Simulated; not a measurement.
# CH6NSi+: geometry optimisation

The task: find the minimum of CH6NSi+ nearest to the start.

Program: an electronic-structure code. Level of theory: RKS PBE0-D4/def2-TZVP. These are calculated values, not measurements.

### Step 1. Starting geometry

SMILES `C[SiH+]N`, 9 atoms, charge 1, spin multiplicity 1.

Atoms are counted from 1 here; the program's logs count them from 0.

Bond lengths: C1–Si2 1.832 Å, C1–H4 1.108 Å, C1–H5 1.113 Å, C1–H6 1.114 Å, Si2–N3 1.670 Å, Si2–H7 1.486 Å, N3–H8 1.028 Å, N3–H9 1.028 Å. Angles: Si2–C1–H4 112.3°, Si2–C1–H5 109.4°, Si2–C1–H6 109.0°, H4–C1–H5 109.7°, H4–C1–H6 109.3°, H5–C1–H6 107.0°, C1–Si2–N3 121.7°, C1–Si2–H7 124.7°, N3–Si2–H7 113.5°, Si2–N3–H8 123.2°, Si2–N3–H9 124.4°, H8–N3–H9 112.4°.

Coordinates:

```xyz
9
charge 1, multiplicity 1
C    -0.7536    0.9329   -0.7482
Si    0.6406   -0.0720   -0.1136
N     0.4305   -1.1941    1.1052
H    -1.7224    0.6433   -0.2944
H    -0.8114    0.8263   -1.8543
H    -0.5536    2.0074   -0.5350
H     2.0406    0.0157   -0.6048
H     1.1976   -1.7656    1.4824
H    -0.4684   -1.3939    1.5627
```

### Step 2. Relaxation

input.yaml

```yaml
crystal:
  periodic: [false, false, false]
  atoms:
    - { symbol: C, position_ang: [-0.75355, 0.932854, -0.748249] }
    - { symbol: Si, position_ang: [0.640629, -0.071988, -0.113555] }
    - { symbol: "N", position_ang: [0.430519, -1.194064, 1.105191] }
    - { symbol: H, position_ang: [-1.722391, 0.643262, -0.294431] }
    - { symbol: H, position_ang: [-0.811413, 0.826325, -1.854308] }
    - { symbol: H, position_ang: [-0.553551, 2.007438, -0.534968] }
    - { symbol: H, position_ang: [2.040562, 0.015677, -0.604751] }
    - { symbol: H, position_ang: [1.197616, -1.76562, 1.48239] }
    - { symbol: H, position_ang: [-0.468431, -1.393873, 1.562681] }
total_charge: 1
basis:
  gaussian: { orbitals: def2-TZVP }
hamiltonian:
  xc: pbe0
  dispersion: d4
output:
  forces: true
relax:
  f_tol: 0.003
  max_steps: 120
```

On the command line:

```bash
dft run input.yaml --threads 1 --pin off --max-ram 2560MiB --backend cpu --events-out ev --progress --plain --runs-dir out
```

The program printed:

```text
Warning: RAYON_NUM_THREADS=1 ignored (pool sized by the plan → 1); use --threads N
The last accepted step is kept in <dir> (removed where the run ends without a failure and the disk answers)
Engine: dft, x86_64-unknown-linux-gnu
Functional definition: PBE0
  parameter a = 0.25
  parameter kappa = 0.804
  parameter beta = 0.06672455060314922
  exchange = (1 - a)*pbe_x(kappa = kappa, mu = beta*pi^2/3) + a*exact_x
  correlation = pbe_c(beta = beta)
867 factors; their error is unknown
mean field evaluation 1: about -10472.7593 eV, gradient 9.6e1 eV
mean field evaluation 2: about -10447.2677 eV, gradient 1.3e2 eV
mean field evaluation 4: about -10490.4998 eV, gradient 1.1e1 eV
mean field evaluation 8: about -10490.7956 eV, gradient 2.9e-1 eV
mean field -10490.79567574 eV, -385.5296301667 hartree, gradient 6.3e-5 eV, S^2 0.000000; 0 other end points of the search recorded, 0 dependent functions left out
the calculation of the forces begins
reference -10490.79570365 eV, -385.5296311922 hartree; 16, 16 occupied and 119, 119 virtual orbitals, 867 factors
relax step   1: F+E_penalty+E_count = -10490.89439890 eV  Δ(F+E_penalty+E_count) = +0.000e0 eV  max|allowed force component| = 6.138e-1 eV/Å  Δτ_max = 0.0000 Å  (25 SCF iters, accepted)
these checks for a lower state are left out or cut short: starts, cluster_reference, orbital_swaps, neighbouring_geometries, increment
867 factors; their error is unknown
mean field evaluation 16: about -10490.7996 eV, gradient 1.8e0 eV
mean field -10490.83694162 eV, -385.5311466600 hartree, gradient 1.2e-5 eV, S^2 0.000000; 0 other end points of the search recorded, 0 dependent functions left out
the calculation of the forces begins
reference -10490.83696947 eV, -385.5311476832 hartree; 16, 16 occupied and 119, 119 virtual orbitals, 867 factors
relax step   2: F+E_penalty+E_count = -10490.93610837 eV  Δ(F+E_penalty+E_count) = -4.171e-2 eV  max|allowed force component| = 2.921e-1 eV/Å  Δτ_max = 0.0235 Å  (30 SCF iters, accepted)
these checks for a lower state are left out or cut short: starts, cluster_reference, orbital_swaps, neighbouring_geometries, increment
867 factors; their error is unknown
mean field -10490.84241487 eV, -385.5313477982 hartree, gradient 1.2e-5 eV, S^2 0.000000; 0 other end points of the search recorded, 0 dependent functions left out
the calculation of the forces begins
reference -10490.84244268 eV, -385.5313488202 hartree; 16, 16 occupied and 119, 119 virtual orbitals, 867 factors
relax step   3: F+E_penalty+E_count = -10490.94185704 eV  Δ(F+E_penalty+E_count) = -5.749e-3 eV  max|allowed force component| = 3.103e-2 eV/Å  Δτ_max = 0.0133 Å  (31 SCF iters, accepted)
these checks for a lower state are left out or cut short: starts, cluster_reference, orbital_swaps, neighbouring_geometries, increment
867 factors; their error is unknown
mean field evaluation 32: about -10490.8424 eV, gradient 2.9e-1 eV
mean field -10490.84248928 eV, -385.5313505328 hartree, gradient 1.1e-5 eV, S^2 0.000000; 0 other end points of the search recorded, 0 dependent functions left out
the calculation of the forces begins
reference -10490.84251710 eV, -385.5313515548 hartree; 16, 16 occupied and 119, 119 virtual orbitals, 867 factors
relax step   4: F+E_penalty+E_count = -10490.94192501 eV  Δ(F+E_penalty+E_count) = -6.796e-5 eV  max|allowed force component| = 9.068e-3 eV/Å  Δτ_max = 0.0039 Å  (31 SCF iters, accepted)
these checks for a lower state are left out or cut short: starts, cluster_reference, orbital_swaps, neighbouring_geometries, increment
867 factors; their error is unknown
mean field -10490.84259722 eV, -385.5313544993 hartree, gradient 1.1e-5 eV, S^2 0.000000; 0 other end points of the search recorded, 0 dependent functions left out
the calculation of the forces begins
reference -10490.84262504 eV, -385.5313555218 hartree; 16, 16 occupied and 119, 119 virtual orbitals, 867 factors
relax step   5: F+E_penalty+E_count = -10490.94202412 eV  Δ(F+E_penalty+E_count) = -9.911e-5 eV  max|allowed force component| = 3.724e-3 eV/Å  Δτ_max = 0.0142 Å  (30 SCF iters, accepted)
these checks for a lower state are left out or cut short: starts, cluster_reference, orbital_swaps, neighbouring_geometries, increment
867 factors; their error is unknown
mean field -10490.84268437 eV, -385.5313577021 hartree, gradient 1.1e-5 eV, S^2 0.000000; 0 other end points of the search recorded, 0 dependent functions left out
the calculation of the forces begins
reference -10490.84271221 eV, -385.5313587253 hartree; 16, 16 occupied and 119, 119 virtual orbitals, 867 factors
relax step   6: F+E_penalty+E_count = -10490.94209596 eV  Δ(F+E_penalty+E_count) = -7.184e-5 eV  max|allowed force component| = 1.626e-2 eV/Å  Δτ_max = 0.0297 Å  (29 SCF iters, accepted)
these checks for a lower state are left out or cut short: starts, cluster_reference, orbital_swaps, neighbouring_geometries, increment
867 factors; their error is unknown
mean field -10490.84269958 eV, -385.5313582612 hartree, gradient 1.1e-5 eV, S^2 0.000000; 0 other end points of the search recorded, 0 dependent functions left out
the calculation of the forces begins
reference -10490.84272743 eV, -385.5313592844 hartree; 16, 16 occupied and 119, 119 virtual orbitals, 867 factors
relax step   7: F+E_penalty+E_count = -10490.94211281 eV  Δ(F+E_penalty+E_count) = -1.684e-5 eV  max|allowed force component| = 1.112e-2 eV/Å  Δτ_max = 0.0027 Å  (31 SCF iters, accepted)
these checks for a lower state are left out or cut short: starts, cluster_reference, orbital_swaps, neighbouring_geometries, increment
867 factors; their error is unknown
mean field evaluation 64: about -10490.8427 eV, gradient 1.1e-5 eV
mean field -10490.84270731 eV, -385.5313585449 hartree, gradient 1.1e-5 eV, S^2 0.000000; 0 other end points of the search recorded, 0 dependent functions left out
the calculation of the forces begins
reference -10490.84273515 eV, -385.5313595682 hartree; 16, 16 occupied and 119, 119 virtual orbitals, 867 factors
relax step   8: F+E_penalty+E_count = -10490.94212839 eV  Δ(F+E_penalty+E_count) = -1.559e-5 eV  max|allowed force component| = 1.702e-3 eV/Å  Δτ_max = 0.0031 Å  (31 SCF iters, accepted)
these checks for a lower state are left out or cut short: starts, cluster_reference, orbital_swaps, neighbouring_geometries, increment
867 factors; their error is unknown
mean field -10490.84270905 eV, -385.5313586089 hartree, gradient 1.1e-5 eV, S^2 0.000000; 0 other end points of the search recorded, 0 dependent functions left out
the calculation of the forces begins
reference -10490.84273689 eV, -385.5313596322 hartree; 16, 16 occupied and 119, 119 virtual orbitals, 867 factors
relax step   9: F+E_penalty+E_count = -10490.94213121 eV  Δ(F+E_penalty+E_count) = -2.813e-6 eV  max|allowed force component| = 1.578e-3 eV/Å  Δτ_max = 0.0050 Å  (31 SCF iters, accepted)
867 factors; their error is unknown
mean field -10490.84270905 eV, -385.5313586089 hartree, gradient 3.9e-5 eV, S^2 0.000000; 1 other end points of the search recorded, 0 dependent functions left out
the calculation of the forces begins
reference -10490.84273689 eV, -385.5313596322 hartree; 16, 16 occupied and 119, 119 virtual orbitals, 867 factors
Total energy: -10490.94215905 eV, -385.5350133292 hartree
Atom 0 at    -0.743774     0.925356    -0.736342 Å, force    -0.000057    -0.000164    -0.000223 eV/Å
Atom 1 at     0.633996    -0.066019    -0.094401 Å, force     0.000095    -0.000332     0.000474 eV/Å
Atom 2 at     0.422258    -1.191120     1.082883 Å, force     0.000327     0.001577    -0.001463 eV/Å
Atom 3 at    -1.690760     0.679040    -0.253740 Å, force     0.000383     0.000187    -0.000227 eV/Å
Atom 4 at    -0.831727     0.764141    -1.816739 Å, force    -0.000207     0.000080     0.000499 eV/Å
Atom 5 at    -0.523622     1.988484    -0.587012 Å, force    -0.000164    -0.000263    -0.000035 eV/Å
Atom 6 at     2.020218     0.055525    -0.565973 Å, force    -0.000022    -0.000005     0.000056 eV/Å
Atom 7 at     1.179277    -1.752454     1.452486 Å, force    -0.000128    -0.000583     0.000439 eV/Å
Atom 8 at    -0.465877    -1.402942     1.518838 Å, force    -0.000227    -0.000498     0.000480 eV/Å
Dipole moment:     0.062393    -0.094814     0.079020 e Å
```

Run time: 72 s. Hardware: 1 thread of Intel Xeon Platinum 8259CL at 2.50GHz (Skylake/Cascade Lake), shared host; peak memory 0.24 GiB.

Step by step:

```csv
step,energy from step 1 (eV),largest force component (eV/Å)
1,0.0000,0.6138
2,-0.0417,0.2921
3,-0.0475,0.0310
4,-0.0475,0.0091
5,-0.0476,0.0037
6,-0.0477,0.0163
7,-0.0477,0.0111
8,-0.0477,0.0017
9,-0.0477,0.0016
```

Bond lengths before and after, largest changes first:

```
  bond  before (Å)  after (Å)  change (Å)
Si2–N3       1.670      1.642      -0.028
 C1–H6       1.114      1.096      -0.018
 C1–H4       1.108      1.091      -0.017
C1–Si2       1.832      1.815      -0.017
Si2–H7       1.486      1.469      -0.017
 C1–H5       1.113      1.096      -0.017
 N3–H9       1.028      1.012      -0.016
 N3–H8       1.028      1.012      -0.016
```

### Step 3. Results

| quantity | value |
| --- | --- |
| energy gained | 0.0477 eV |
| root mean square move | 0.049 Å |

What this shows: Bond lengths: C1–Si2 1.815 Å, C1–H4 1.091 Å, C1–H5 1.096 Å, C1–H6 1.096 Å, Si2–N3 1.642 Å, Si2–H7 1.469 Å, N3–H8 1.012 Å, N3–H9 1.012 Å. Angles: Si2–C1–H4 112.3°, Si2–C1–H5 109.2°, Si2–C1–H6 109.2°, H4–C1–H5 109.5°, H4–C1–H6 109.5°, H5–C1–H6 107.0°, C1–Si2–N3 122.0°, C1–Si2–H7 123.9°, N3–Si2–H7 114.1°, Si2–N3–H8 123.0°, Si2–N3–H9 124.4°, H8–N3–H9 112.5°. No frequencies were computed here.
